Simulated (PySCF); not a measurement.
PBE against PBE0 for molecules with a metal or metalloid centre: HOMO–LUMO gap of the Kohn–Sham levels.

Values in eV, from PySCF. Where two bases are given, the first is that of PBE. PBE0 is a level with its own limits.

```
system                                                     basis   PBE   PBE0  PBE − PBE0
-----------------------------------------------------  ---------  ----  -----  ----------
Al(H)2(Cl) singlet                                     def2-TZVP  4.85   6.93       -2.07
CO[Si](C)(C[SiH3])OC singlet                            def2-SVP  6.37   8.67       -2.29
Si(F)3(nPr) singlet                                    def2-TZVP  7.93  10.20       -2.27
Al(H)2(NHiPr) singlet                                  def2-TZVP  3.05   5.19       -2.13
In(H)(SH)2 singlet                                     def2-TZVP  4.04   5.89       -1.85
In(H)(Me)(Et) singlet                                  def2-TZVP  3.76   5.59       -1.84
Ge(Et)(OH)(OMe)2 singlet                                def2-SVP  5.74   8.32       -2.57
phosphine singlet                                      def2-TZVP  6.51   8.62       -2.11
Zn(F)2 singlet                                         def2-TZVP  5.64   8.61       -2.97
W(Cp)2(H)2 singlet                                      def2-SVP  2.73   4.69       -1.96
B(Et)3 singlet                                          def2-SVP  5.17   7.55       -2.38
C[SiH2]O[Si](C)(O)O singlet                             def2-SVP  6.97   9.41       -2.44
Ge(Cl)2(OH)(NH2) singlet                               def2-TZVP  5.06   7.57       -2.51
Se(iPr)(OSiH3) singlet                                 def2-TZVP  2.87   5.07       -2.20
Sn(CF3)(Me)3 singlet                                    def2-SVP  5.85   8.21       -2.35
[CH3][Ge]([CH3])([CH3])/[CH]=C/[Si](Cl)(Cl)Cl singlet   def2-SVP  4.92   7.04       -2.12
Se(Me)(SH) singlet                                     def2-TZVP  3.51   5.60       -2.09
C[SiH2][SiH2][Al]([CH3])[CH3] singlet                   def2-SVP  3.83   5.64       -1.81
Bi(Cl)3 singlet                                        def2-TZVP  4.42   6.33       -1.91
Zn(F)(Br) singlet                                      def2-TZVP  4.77   6.99       -2.23
Cd(Me)(OSiH3) singlet                                  def2-TZVP  4.63   6.89       -2.26
Si(F)(Cl)(Me)(Vi) singlet                              def2-TZVP  5.26   7.44       -2.18
Ga(F)2(OSiH3) singlet                                  def2-TZVP  4.84   7.28       -2.45
Sn(H)(F)(Et)2 singlet                                   def2-SVP  5.14   7.18       -2.04
```

The mean difference from PBE0 is -2.21 eV (median -2.19) and the mean absolute one 2.21 eV (median 2.19); PBE lies above in 0 and below in 24 of 24 cases. It is closest for C[SiH2][SiH2][Al]([CH3])[CH3] singlet (-1.81), In(H)(Me)(Et) singlet (-1.84), In(H)(SH)2 singlet (-1.85) and furthest off for Zn(F)2 singlet (-2.97), Ge(Et)(OH)(OMe)2 singlet (-2.57), Ge(Cl)2(OH)(NH2) singlet (-2.51).
